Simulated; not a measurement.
System: 2H WS2. Method: PBE (plane waves, PAW).

Problem. Predict the interlayer binding energy, layer repeat distance and gap between the layers.

Solution. 
interlayer binding energy: 0.5 meV/Å²
layer repeat distance: 7.440 Å
gap between the layers: 4.298 Å

Note: the cell comes from a level without a dispersion term, which matters for the spacing of layers, chains or molecules; the cell has widely spaced layers and the level no dispersion term, so their spacing and the moduli can rest on weak binding.

Spin–orbit coupling is not included.

The computed numbers hold no vibrational or temperature effects.

It cost around 5 core-minutes (rough) of CPU time.
